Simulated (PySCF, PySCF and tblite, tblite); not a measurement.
**C₄H₁₀O₂: conformers and averaged spectra**

Which conformers does C₄H₁₀O₂ (`CCO[C@H](C)O`) populate, and what do their averaged NMR parameters look like?

Programs: PySCF 2.14.0 with density-fitted response routines of our own, and tblite 0.8.0. All values are computed, except where a source is named. Atoms count from 0 throughout.

## 1. The starting structure

16 atoms, charge 0, multiplicity 1; geometry from: MMFF94s geometry.

Bonds of the start (Å): C0–C1 1.52, C0–H6 1.08, C0–H7 1.10, C0–H8 1.10, C1–H10 1.11, C1–H9 1.09, C1–O2 1.41, C3–C4 1.51, C3–H11 1.09, C3–O5 1.43, C4–H12 1.10, C4–H13 1.10, C4–H14 1.09, O2–C3 1.42, O5–H15 0.98.

## 2. GFN2-xTB relaxation, conformer 1

Job settings and geometry (Å):

```
{"job": {"xc": "GFN2-xTB", "basis": "xTB", "kind": "relax"}, "charge": 0, "multiplicity": 1}
C      2.432900     0.624800    -0.004000
C      1.302200    -0.341700    -0.332700
O      0.082700     0.365600    -0.309900
C     -1.032100    -0.459300    -0.632200
C     -2.255600     0.405200    -0.840700
O     -1.278400    -1.363700     0.443000
H      3.394700     0.125300    -0.005100
H      2.456400     1.444300    -0.733200
H      2.269400     1.086100     0.978000
H      1.469100    -0.788200    -1.307600
H      1.284500    -1.144900     0.426300
H     -0.831700    -1.049400    -1.529600
H     -2.476800     1.010300     0.051500
H     -2.085900     1.100400    -1.680900
H     -3.141900    -0.194900    -1.053900
H     -1.597100    -0.811000     1.190900
```

Command:

```console
> OMP_NUM_THREADS=1 python ens_run.py task.json out
```

The driver reads the study from task.json and runs its stages one after another.

Standard output:

```text
step      E/eV     max force
  0    -592.98954    1.223
  1    -593.04553    0.372
  2    -593.05348    0.327
  3    -593.06007    0.194
  4    -593.06459    0.154
  5    -593.06798    0.156
  6    -593.07017    0.135
  7    -593.07172    0.101
  8    -593.07298    0.090
  9    -593.07401    0.086
 10    -593.07479    0.076
 11    -593.07545    0.073
 12    -593.07612    0.071
 13    -593.07682    0.064
 14    -593.07754    0.070
 15    -593.07821    0.062
 16    -593.07877    0.054
 17    -593.07916    0.052
 18    -593.07938    0.038
 19    -593.07938    0.038
 20    -593.07947    0.029
 21    -593.07975    0.029
 22    -593.07985    0.028
 23    -593.08010    0.029
 24    -593.08025    0.024
 25    -593.08040    0.026
 26    -593.08051    0.029
 27    -593.08061    0.022
 28    -593.08069    0.021
 29    -593.08077    0.024
 30    -593.08083    0.022
 31    -593.08090    0.022
 32    -593.08096    0.018
 33    -593.08101    0.019
 34    -593.08108    0.022
 35    -593.08115    0.024
 36    -593.08121    0.021
 37    -593.08128    0.021
 38    -593.08134    0.020
 39    -593.08138    0.015
 40    -593.08140    0.011
 41    -593.08141    0.009
 42    -593.08142    0.009
 43    -593.08144    0.009
 44    -593.08145    0.008
 45    -593.08146    0.009
 46    -593.08146    0.009
 47    -593.08147    0.010
 48    -593.08148    0.008
 49    -593.08149    0.008
 50    -593.08149    0.007
 51    -593.08150    0.008
 52    -593.08151    0.007
 53    -593.08152    0.007
 54    -593.08152    0.005
 55    -593.08153    0.006
 56    -593.08153    0.007
 57    -593.08155    0.009
 58    -593.08156    0.009
 59    -593.08157    0.008
 60    -593.08158    0.006
 61    -593.08158    0.005
 62    -593.08159    0.006
 63    -593.08159    0.006
 64    -593.08160    0.004
```

The energy fell by 0.092 eV, and the atoms moved 0.06 Å (root mean square).

GFN2-xTB relaxation, conformer 2:

Job settings and geometry (Å):

```
{"job": {"xc": "GFN2-xTB", "basis": "xTB", "kind": "relax"}, "charge": 0, "multiplicity": 1}
C      2.239800     0.018700     0.184900
C      1.089800    -0.941500     0.455700
O     -0.106900    -0.249000     0.745800
C     -0.836400     0.129700    -0.433200
C     -1.926600     1.104700    -0.024900
O     -1.425600    -1.030400    -1.008000
H      2.052100     0.598300    -0.732000
H      2.337000     0.748800     1.006600
H      3.181800    -0.519800     0.074300
H      0.962400    -1.659600    -0.352700
H      1.335700    -1.526700     1.360700
H     -0.179900     0.586900    -1.160800
H     -2.603200     0.668000     0.723000
H     -1.489300     2.008000     0.409000
H     -2.535800     1.392900    -0.897500
H     -2.102300    -1.319900    -0.362300
```

Standard output:

```text
step      E/eV     max force
  0    -592.98148    1.472
  1    -593.04015    0.387
  2    -593.04910    0.331
  3    -593.05823    0.204
  4    -593.06467    0.206
  5    -593.07021    0.154
  6    -593.07323    0.137
  7    -593.07501    0.106
  8    -593.07649    0.112
  9    -593.07806    0.100
 10    -593.07933    0.087
 11    -593.08022    0.086
 12    -593.08100    0.080
 13    -593.08191    0.088
 14    -593.08281    0.083
 15    -593.08340    0.061
 16    -593.08372    0.045
 17    -593.08394    0.045
 18    -593.08415    0.054
 19    -593.08433    0.044
 20    -593.08449    0.035
 21    -593.08449    0.035
 22    -593.08457    0.024
 23    -593.08475    0.019
 24    -593.08480    0.021
 25    -593.08496    0.023
 26    -593.08505    0.023
 27    -593.08515    0.028
 28    -593.08523    0.025
 29    -593.08529    0.018
 30    -593.08534    0.015
 31    -593.08539    0.015
 32    -593.08543    0.018
 33    -593.08546    0.016
 34    -593.08550    0.015
 35    -593.08556    0.017
 36    -593.08561    0.017
 37    -593.08566    0.019
 38    -593.08571    0.019
 39    -593.08576    0.022
 40    -593.08581    0.020
 41    -593.08587    0.019
 42    -593.08592    0.016
 43    -593.08596    0.019
 44    -593.08599    0.016
 45    -593.08601    0.012
 46    -593.08602    0.009
 47    -593.08604    0.011
 48    -593.08607    0.016
 49    -593.08611    0.018
 50    -593.08616    0.019
 51    -593.08622    0.019
 52    -593.08628    0.019
 53    -593.08632    0.023
 54    -593.08637    0.021
 55    -593.08641    0.015
 56    -593.08643    0.012
 57    -593.08645    0.010
 58    -593.08647    0.010
 59    -593.08648    0.008
 60    -593.08649    0.006
 61    -593.08650    0.008
 62    -593.08651    0.008
 63    -593.08652    0.008
 64    -593.08653    0.006
 65    -593.08654    0.005
 66    -593.08654    0.006
 67    -593.08655    0.007
 68    -593.08656    0.008
 69    -593.08656    0.006
 70    -593.08657    0.004
```

Relaxing gained 0.105 eV and moved the atoms by 0.07 Å on average (rms).

## 3. GFN2-xTB relaxation, conformer 3

Job settings and geometry (Å):

```
{"job": {"xc": "GFN2-xTB", "basis": "xTB", "kind": "relax"}, "charge": 0, "multiplicity": 1}
C      1.993900     0.930700    -0.201600
C      1.445500    -0.473500    -0.370400
O      0.099500    -0.510300    -0.784100
C     -0.847300    -0.210600     0.230600
C     -2.195700    -0.795900    -0.157100
O     -0.972000     1.181200     0.401000
H      1.544000     1.432300     0.664600
H      3.076300     0.923200    -0.055100
H      1.754700     1.537900    -1.079100
H      2.025700    -0.982600    -1.137600
H      1.577700    -1.062400     0.556700
H     -0.539700    -0.665200     1.193200
H     -2.136900    -1.878100    -0.281500
H     -2.955300    -0.561300     0.579900
H     -2.531500    -0.364500    -1.117800
H     -1.346300     1.508100    -0.418500
```

Standard output:

```text
step      E/eV     max force
  0    -593.01542    0.957
  1    -593.04581    0.365
  2    -593.05640    0.268
  3    -593.06703    0.211
  4    -593.07240    0.165
  5    -593.07659    0.128
  6    -593.07901    0.111
  7    -593.08071    0.114
  8    -593.08206    0.111
  9    -593.08324    0.086
 10    -593.08426    0.076
 11    -593.08524    0.088
 12    -593.08626    0.081
 13    -593.08731    0.091
 14    -593.08831    0.076
 15    -593.08922    0.069
 16    -593.09000    0.073
 17    -593.09058    0.065
 18    -593.09095    0.047
 19    -593.09122    0.048
 20    -593.09148    0.040
 21    -593.09148    0.040
 22    -593.09160    0.032
 23    -593.09178    0.024
 24    -593.09185    0.025
 25    -593.09207    0.028
 26    -593.09220    0.030
 27    -593.09232    0.026
 28    -593.09243    0.028
 29    -593.09255    0.027
 30    -593.09265    0.028
 31    -593.09276    0.025
 32    -593.09288    0.027
 33    -593.09303    0.034
 34    -593.09317    0.035
 35    -593.09331    0.028
 36    -593.09345    0.028
 37    -593.09360    0.032
 38    -593.09373    0.029
 39    -593.09383    0.023
 40    -593.09390    0.021
 41    -593.09398    0.021
 42    -593.09404    0.018
 43    -593.09410    0.015
 44    -593.09414    0.012
 45    -593.09418    0.015
 46    -593.09423    0.020
 47    -593.09429    0.022
 48    -593.09435    0.022
 49    -593.09441    0.021
 50    -593.09445    0.019
 51    -593.09449    0.012
 52    -593.09450    0.010
 53    -593.09451    0.008
 54    -593.09452    0.009
 55    -593.09453    0.008
 56    -593.09454    0.006
 57    -593.09455    0.007
 58    -593.09456    0.010
 59    -593.09457    0.012
 60    -593.09458    0.009
 61    -593.09460    0.008
 62    -593.09461    0.007
 63    -593.09462    0.007
 64    -593.09463    0.008
 65    -593.09464    0.009
 66    -593.09464    0.009
 67    -593.09465    0.006
 68    -593.09466    0.006
 69    -593.09467    0.007
 70    -593.09467    0.007
 71    -593.09468    0.007
 72    -593.09469    0.007
 73    -593.09469    0.007
 74    -593.09470    0.006
 75    -593.09471    0.006
 76    -593.09472    0.007
 77    -593.09473    0.007
 78    -593.09473    0.007
 79    -593.09474    0.010
 80    -593.09476    0.012
 81    -593.09478    0.011
 82    -593.09479    0.011
 83    -593.09481    0.010
 84    -593.09482    0.009
 85    -593.09484    0.008
 86    -593.09485    0.011
 87    -593.09486    0.010
 88    -593.09486    0.008
 89    -593.09487    0.006
 90    -593.09488    0.006
 91    -593.09488    0.007
 92    -593.09489    0.008
 93    -593.09490    0.008
 94    -593.09491    0.010
 95    -593.09493    0.011
 96    -593.09494    0.009
 97    -593.09495    0.006
 98    -593.09496    0.006
 99    -593.09496    0.006
100    -593.09496    0.005
101    -593.09497    0.004
102    -593.09497    0.005
103    -593.09497    0.006
104    -593.09498    0.006
105    -593.09498    0.006
106    -593.09499    0.006
107    -593.09499    0.006
108    -593.09500    0.005
109    -593.09500    0.005
110    -593.09500    0.006
111    -593.09501    0.008
112    -593.09501    0.006
113    -593.09501    0.004
```

Relaxing gained 0.080 eV and moved the atoms by 0.09 Å on average (rms).

**GFN2-xTB relaxation, conformer 4**

Job settings and geometry (Å):

```
{"job": {"xc": "GFN2-xTB", "basis": "xTB", "kind": "relax"}, "charge": 0, "multiplicity": 1}
C     -0.008800    -2.410400     0.507500
C      0.552100    -1.014600     0.296300
O     -0.340000    -0.276100    -0.497500
C      0.084800     1.066300    -0.734500
C     -0.419800     1.983300     0.376100
O     -0.457400     1.471800    -1.971700
H     -0.995200    -2.349200     0.993200
H     -0.163600    -2.901400    -0.450400
H      0.654300    -3.023400     1.122700
H      0.687700    -0.531600     1.280800
H      1.524100    -1.092700    -0.199700
H      1.172900     1.109500    -0.808100
H     -0.170500     3.027500     0.154900
H     -1.505300     1.923100     0.451400
H     -0.003600     1.726700     1.345400
H     -1.407800     1.300200    -1.877600
```

Standard output:

```text
step      E/eV     max force
  0    -592.90911    0.844
  1    -592.93867    0.289
  2    -592.94574    0.260
  3    -592.95199    0.155
  4    -592.95470    0.117
  5    -592.95619    0.095
  6    -592.95742    0.116
  7    -592.95872    0.095
  8    -592.95980    0.072
  9    -592.96050    0.054
 10    -592.96095    0.045
 11    -592.96133    0.053
 12    -592.96166    0.043
 13    -592.96191    0.045
 14    -592.96210    0.043
 15    -592.96227    0.036
 16    -592.96227    0.036
 17    -592.96235    0.034
 18    -592.96249    0.029
 19    -592.96256    0.028
 20    -592.96268    0.029
 21    -592.96278    0.026
 22    -592.96294    0.030
 23    -592.96313    0.038
 24    -592.96334    0.031
 25    -592.96350    0.030
 26    -592.96364    0.028
 27    -592.96379    0.027
 28    -592.96395    0.028
 29    -592.96411    0.026
 30    -592.96425    0.028
 31    -592.96439    0.029
 32    -592.96454    0.034
 33    -592.96465    0.023
 34    -592.96471    0.017
 35    -592.96474    0.016
 36    -592.96478    0.016
 37    -592.96483    0.016
 38    -592.96488    0.015
 39    -592.96491    0.012
 40    -592.96492    0.011
 41    -592.96494    0.010
 42    -592.96496    0.015
 43    -592.96499    0.016
 44    -592.96502    0.014
 45    -592.96505    0.015
 46    -592.96508    0.018
 47    -592.96512    0.019
 48    -592.96516    0.015
 49    -592.96521    0.016
 50    -592.96525    0.017
 51    -592.96530    0.018
 52    -592.96533    0.013
 53    -592.96535    0.008
 54    -592.96536    0.007
 55    -592.96537    0.012
 56    -592.96538    0.016
 57    -592.96541    0.014
 58    -592.96543    0.012
 59    -592.96544    0.011
 60    -592.96545    0.011
 61    -592.96547    0.011
 62    -592.96549    0.014
 63    -592.96552    0.013
 64    -592.96554    0.010
 65    -592.96554    0.006
 66    -592.96555    0.006
 67    -592.96555    0.006
 68    -592.96556    0.005
 69    -592.96557    0.005
 70    -592.96557    0.007
 71    -592.96558    0.008
 72    -592.96558    0.008
 73    -592.96559    0.005
 74    -592.96559    0.003
```

Relaxing gained 0.056 eV and moved the atoms by 0.07 Å on average (rms).

## 4. Shieldings, conformer 1: PBE0/pcSseg-1

Job settings and geometry (Å):

```
{"job": {"xc": "PBE0", "basis": "pcSseg-1", "kind": "nmr", "pop": true}, "charge": 0, "multiplicity": 1}
C      2.396354     0.651385     0.004712
C      1.298245    -0.345049    -0.324829
O      0.057734     0.340845    -0.339425
C     -1.049272    -0.471321    -0.614151
C     -2.240455     0.451807    -0.850613
O     -1.288714    -1.390097     0.414338
H      3.360454     0.150785     0.007776
H      2.406506     1.446885    -0.735095
H      2.218619     1.092005     0.981676
H      1.472376    -0.800083    -1.311886
H      1.268901    -1.151123     0.420828
H     -0.856829    -1.096454    -1.502110
H     -2.389459     1.079947     0.024655
H     -2.045483     1.088378    -1.707436
H     -3.131999    -0.141921    -1.029940
H     -1.484576    -0.897046     1.221318
```

Standard output:

```text
coarse grid: 12720 points
cycle   1  E = -308.3242073049  dE =  6.256e-01  |g| = 8.054e-01  |ddm| = 3.249e+00
cycle   2  E = -308.2403694603  dE =  8.384e-02  |g| = 1.073e+00  |ddm| = 1.280e+00
cycle   3  E = -308.4439317235  dE = -2.036e-01  |g| = 8.058e-02  |ddm| = 7.791e-01
cycle   4  E = -308.4450020347  dE = -1.070e-03  |g| = 3.365e-02  |ddm| = 6.871e-02
cycle   5  E = -308.4452311145  dE = -2.291e-04  |g| = 8.483e-03  |ddm| = 2.630e-02
cycle   6  E = -308.4452410788  dE = -9.964e-06  |g| = 3.634e-03  |ddm| = 7.647e-03
cycle   7  E = -308.4452435718  dE = -2.493e-06  |g| = 3.546e-04  |ddm| = 2.749e-03
final grid: 120968 points
cycle   8  E = -308.5025076132  dE = -3.031e-05  |g| = 1.255e-02  |ddm| = 2.185e-02
cycle   9  E = -308.5024851170  dE =  2.250e-05  |g| = 1.695e-02  |ddm| = 1.685e-02
cycle  10  E = -308.5025376512  dE = -5.253e-05  |g| = 1.218e-03  |ddm| = 9.867e-03
cycle  11  E = -308.5025379640  dE = -3.128e-07  |g| = 1.704e-04  |ddm| = 1.109e-03
cycle  12  E = -308.5025379670  dE = -2.936e-09  |g| = 1.256e-04  |ddm| = 1.922e-04
cycle  13  E = -308.5025379696  dE = -2.618e-09  |g| = 1.264e-05  |ddm| = 8.120e-05
cycle  14  E = -308.5025379696  dE = -2.910e-11  |g| = 2.992e-06  |ddm| = 1.123e-05
converged SCF energy = -308.5025379696

GIAO shielding tensors (ppm)
atom      isotropic    diamagn.    paramagn.     s11        s22        s33       span
  0 C      169.237     247.167     -77.930    154.691    167.303    185.718     31.027
  1 C      120.351     245.623    -125.272     85.258    109.816    165.981     80.723
  2 O      224.279     402.295    -178.016    175.294    211.083    286.459    111.164
  3 C       87.202     240.681    -153.480     63.497     86.459    111.648     48.151
  4 C      159.515     247.889     -88.375    139.428    151.077    188.039     48.612
  5 O      241.329     391.951    -150.622    183.500    240.183    300.304    116.804
  6 H       30.676      27.921       2.755     26.699     27.760     37.567     10.868
  7 H       30.254      29.665       0.589     26.371     28.554     35.837      9.466
  8 H       30.380      30.435      -0.055     26.425     28.813     35.901      9.477
  9 H       28.334      31.048      -2.713     23.991     27.876     33.135      9.144
 10 H       27.415      31.723      -4.308     22.186     28.606     31.455      9.269
 11 H       26.938      30.658      -3.719     25.123     25.692     30.000      4.877
 12 H       30.592      30.653      -0.062     27.752     29.258     34.766      7.014
 13 H       30.314      29.651       0.663     26.300     28.345     36.296      9.996
 14 H       30.432      28.263       2.169     26.688     28.014     36.593      9.904
 15 H       31.136      34.115      -2.979     25.233     27.704     40.469     15.236
```

Run time: 23 s. Hardware: 1 thread of Intel Xeon at 2.70GHz, shared host; peak memory 0.8 GiB.

Key values: HOMO -7.70 eV, LUMO 1.54 eV; dipole 0.42 D.

## 5. Single-point energy, conformer 1: TPSS/def2-TZVP

Changed since step 4:

```diff
@@ -1,2 +1,2 @@
-{"job": {"xc": "PBE0", "basis": "pcSseg-1", "kind": "nmr", "pop": true}, "charge": 0, "multiplicity": 1}
+{"job": {"xc": "TPSS", "basis": "def2-TZVP", "kind": "sp"}, "charge": 0, "multiplicity": 1}
 C      2.396354     0.651385     0.004712
```

Standard output:

```text
coarse grid: 55800 points
cycle   1  E = -308.8700552352  dE =  4.900e-01  |g| = 9.973e-01  |ddm| = 2.714e+00
cycle   2  E = -308.4732269047  dE =  3.968e-01  |g| = 1.745e+00  |ddm| = 3.317e+00
cycle   3  E = -309.0480684157  dE = -5.748e-01  |g| = 1.910e-01  |ddm| = 2.731e+00
cycle   4  E = -309.0542804328  dE = -6.212e-03  |g| = 8.281e-02  |ddm| = 1.830e-01
cycle   5  E = -309.0555403575  dE = -1.260e-03  |g| = 3.114e-02  |ddm| = 7.417e-02
cycle   6  E = -309.0556933742  dE = -1.530e-04  |g| = 9.327e-03  |ddm| = 3.038e-02
cycle   7  E = -309.0557104493  dE = -1.708e-05  |g| = 1.261e-03  |ddm| = 8.314e-03
cycle   8  E = -309.0557107657  dE = -3.164e-07  |g| = 4.580e-04  |ddm| = 2.007e-03
final grid: 120968 points
cycle   9  E = -309.0558124181  dE = -1.597e-07  |g| = 7.328e-04  |ddm| = 5.354e-03
cycle  10  E = -309.0558122771  dE =  1.411e-07  |g| = 1.067e-03  |ddm| = 1.591e-03
cycle  11  E = -309.0558125447  dE = -2.677e-07  |g| = 7.495e-05  |ddm| = 8.994e-04
cycle  12  E = -309.0558125459  dE = -1.191e-09  |g| = 1.688e-05  |ddm| = 9.466e-05
cycle  13  E = -309.0558125459  dE = -4.070e-11  |g| = 9.602e-06  |ddm| = 2.722e-05
converged SCF energy = -309.0558125459
```

Run time: 53 s. Hardware: 1 thread of Intel Xeon at 2.70GHz, shared host; peak memory 0.62 GiB.

Key values: HOMO -6.19 eV, LUMO 0.65 eV; dipole 0.47 D.

## 6. Shieldings, conformer 2: PBE0/pcSseg-1

Job settings and geometry (Å):

```
{"job": {"xc": "PBE0", "basis": "pcSseg-1", "kind": "nmr", "pop": false}, "charge": 0, "multiplicity": 1}
C      2.247414     0.011703     0.178769
C      1.072473    -0.913429     0.481504
O     -0.134618    -0.206910     0.721651
C     -0.858834     0.142886    -0.428507
C     -1.945436     1.121596     0.004679
O     -1.387024    -0.989418    -1.060860
H      2.085266     0.554561    -0.749253
H      2.370145     0.730220     0.985178
H      3.156948    -0.574795     0.083635
H      0.923719    -1.625999    -0.339141
H      1.264194    -1.470011     1.402712
H     -0.206676     0.601505    -1.186494
H     -2.543682     0.669520     0.792456
H     -1.489593     2.028212     0.389056
H     -2.579448     1.361258    -0.844075
H     -1.982447    -1.431954    -0.442720
```

Standard output:

```text
coarse grid: 12720 points
cycle   1  E = -308.3233288605  dE =  6.187e-01  |g| = 8.034e-01  |ddm| = 3.253e+00
cycle   2  E = -308.2433737867  dE =  7.996e-02  |g| = 1.063e+00  |ddm| = 1.279e+00
cycle   3  E = -308.4423177231  dE = -1.989e-01  |g| = 8.269e-02  |ddm| = 7.771e-01
cycle   4  E = -308.4434672009  dE = -1.149e-03  |g| = 3.340e-02  |ddm| = 7.010e-02
cycle   5  E = -308.4437034782  dE = -2.363e-04  |g| = 7.732e-03  |ddm| = 2.642e-02
cycle   6  E = -308.4437112525  dE = -7.774e-06  |g| = 3.817e-03  |ddm| = 7.233e-03
cycle   7  E = -308.4437139160  dE = -2.664e-06  |g| = 2.855e-04  |ddm| = 2.794e-03
final grid: 120968 points
cycle   8  E = -308.5011086034  dE = -3.271e-05  |g| = 1.252e-02  |ddm| = 2.357e-02
cycle   9  E = -308.5010842289  dE =  2.437e-05  |g| = 1.720e-02  |ddm| = 1.728e-02
cycle  10  E = -308.5011385046  dE = -5.428e-05  |g| = 1.159e-03  |ddm| = 1.019e-02
cycle  11  E = -308.5011387842  dE = -2.796e-07  |g| = 2.046e-04  |ddm| = 1.090e-03
cycle  12  E = -308.5011387897  dE = -5.543e-09  |g| = 1.210e-04  |ddm| = 2.080e-04
cycle  13  E = -308.5011387921  dE = -2.420e-09  |g| = 1.830e-05  |ddm| = 8.294e-05
cycle  14  E = -308.5011387922  dE = -6.310e-11  |g| = 2.862e-06  |ddm| = 1.552e-05
converged SCF energy = -308.5011387922

GIAO shielding tensors (ppm)
atom      isotropic    diamagn.    paramagn.     s11        s22        s33       span
  0 C      171.870     248.435     -76.566    151.626    177.336    186.648     35.022
  1 C      124.306     244.546    -120.239     89.440    113.459    170.020     80.581
  2 O      227.975     400.704    -172.729    185.740    230.318    267.867     82.126
  3 C       92.319     242.439    -150.120     64.884     98.723    113.349     48.465
  4 C      159.465     248.220     -88.755    139.372    150.742    188.280     48.909
  5 O      241.892     390.485    -148.593    179.809    242.894    302.972    123.163
  6 H       30.233      31.053      -0.820     25.652     30.150     34.896      9.244
  7 H       30.550      30.025       0.525     26.807     28.452     36.391      9.584
  8 H       30.996      28.417       2.579     26.902     27.887     38.199     11.297
  9 H       27.444      30.882      -3.438     22.095     28.891     31.345      9.250
 10 H       28.028      30.158      -2.130     22.372     28.147     33.566     11.194
 11 H       26.866      32.099      -5.233     23.969     27.123     29.506      5.537
 12 H       30.598      30.277       0.321     27.765     28.983     35.045      7.281
 13 H       30.380      30.246       0.134     26.224     28.557     36.361     10.138
 14 H       30.422      28.809       1.612     26.668     28.001     36.596      9.928
 15 H       31.182      33.152      -1.970     25.133     27.473     40.939     15.806
```

It took 21 s on 1 thread of Intel Xeon at 2.70GHz, shared host; peak memory 0.83 GiB.

In short: HOMO -7.66 eV, LUMO 1.54 eV; dipole 0.37 D.

(Continued in part 2 of 4.)
